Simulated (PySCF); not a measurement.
## EPR parameters of C5H6F

Species: C5H6F (doublet state).
Atom-mapped SMILES: `[CH3:1][C:2]([F:3])[C:4]1=[CH:5][CH2:6]1` (hydrogens: H7, H8, H9 on C1; H10 on C5; H11, H12 on C6)

Cartesian coordinates in Å at the GFN2-xTB level; atoms count from 1:
```xyz
12
C5H6F angstrom
C     -1.8643    0.2872    0.1657
C     -0.7324   -0.6584    0.0044
F     -1.1092   -1.9427   -0.2502
C      0.5815   -0.3756    0.0833
C      1.8931   -0.7106    0.0423
C      1.5853    0.7121    0.3119
H     -1.4857    1.2844    0.3667
H     -2.5087   -0.0304    0.9871
H     -2.4745    0.3056   -0.7390
H      2.6499   -1.4403   -0.0844
H      1.7493    1.4561   -0.4625
H      1.7168    1.1119    1.3134
```

The hyperfine couplings belong to this conformer and change with its torsions.

The calculation used UKS B3LYP, pcH-1 on C F H, non-relativistic, mean-field spin-orbit, GIAO (PySCF). One conformer (not necessarily the lowest) at the GFN2-xTB geometry, without solvent, vibrations or thermal averaging. A GFN2-xTB geometry isn't a minimum of the functional, and hyperfine couplings can be far from their values at a DFT geometry. Stability of the SCF solution: not tested. ⟨S²⟩ is 0.774 where a pure state has 0.75.

- g1, g2, g3: 2.00211, 2.00370, 2.00400
- g_iso: 2.00327
- Form of g: rhombic: the two nearest values differ by 16 % of g3 − g1
- ⟨S²⟩: 0.7743 (exact 0.7500)
- α and β electrons: 23, 22

Isotropic coupling and dipolar principal values T1 to T3, in MHz; ρ(0) is the spin density at the nucleus:

| atom | isotope | a_iso | T1 | T2 | T3 | Mulliken spin population | ρ(0) (bohr⁻³) |
| --- | --- | --- | --- | --- | --- | --- | --- |
| C1 | 13C | -20.1 | -1.0 | 0.4 | 0.6 | -0.04 | -0.0179 |
| C2 | 13C | 56.4 | -48.3 | -46.4 | 94.6 | 0.50 | 0.0502 |
| F3 | 19F | 76.7 | -138.4 | -112.2 | 250.6 | 0.03 | 0.0182 |
| C4 | 13C | -52.7 | -28.0 | 7.6 | 20.5 | -0.22 | -0.0469 |
| C5 | 13C | 68.3 | -58.3 | -53.7 | 112.0 | 0.70 | 0.0608 |
| C6 | 13C | -16.3 | -2.6 | 0.0 | 2.6 | -0.04 | -0.0145 |
| H7 | 1H | 0.8 | -2.6 | -2.4 | 5.0 | 0.00 | 0.0002 |
| H8 | 1H | 61.3 | -2.9 | -2.4 | 5.3 | 0.03 | 0.0137 |
| H9 | 1H | 61.6 | -2.9 | -2.4 | 5.3 | 0.03 | 0.0138 |
| H10 | 1H | -50.9 | -26.7 | -0.1 | 26.8 | -0.03 | -0.0114 |
| H11 | 1H | 46.8 | -3.0 | -2.1 | 5.0 | 0.02 | 0.0105 |
| H12 | 1H | 46.8 | -3.0 | -2.1 | 5.0 | 0.02 | 0.0105 |

The Mulliken spin populations are largest on C5 (+0.70), C2 (+0.50) and C4 (-0.22). The positive populations add up to 1.33 and the negative ones to -0.33, together 2S = 1. The angles at C5 add up to 360.0°, so it is planar; its axial dipolar tensor and the negative coupling of its proton fit spin in a p orbital normal to that plane.

The SMILES `C[C](F)C1=CC1` draws the unpaired electron on C2, whose computed spin population is only +0.50.

Axes: g2 points within 11° of the C5–C6 bond and g3 points within 11° of the C2–C4 bond.

Under fast tumbling the dipolar parts average out, and these isotropic splittings remain: 1 × 19F (F3, I = 1/2, 2 lines) with 2.73 mT, 1 × 1H (H10, I = 1/2, 2 lines) with 1.81 mT, 2 × 1H (H11/H12, I = 1/2, 3 lines) with 1.67 mT and 3 × 1H (H7/H8/H9, I = 1/2, 4 lines) with 1.47 mT.

Means are taken over nuclei equivalent by connectivity, which assumes that they swap fast. The three 1H nuclei of mean +41.2 MHz run from 0.8 to 61.6 MHz in the frozen geometry.

The 13C coupling of C5 (68.3 MHz) shows only in satellite lines or after enrichment, since that isotope makes up about 1.07 % of natural carbon.

The spin density at the nucleus, in bohr⁻³, is negative for C4 (-0.0469), C1 (-0.0179) and C6 (-0.0145), for instance. A restricted open-shell determinant has no negative spin density anywhere; here it arises because α and β orbitals differ (spin polarisation).

Run time: the PySCF run behind this (12 atoms in its input) took 26 s (wall time) on one thread of Arm Neoverse V2, with a peak memory of 0.8 GiB. The host was shared with other jobs.
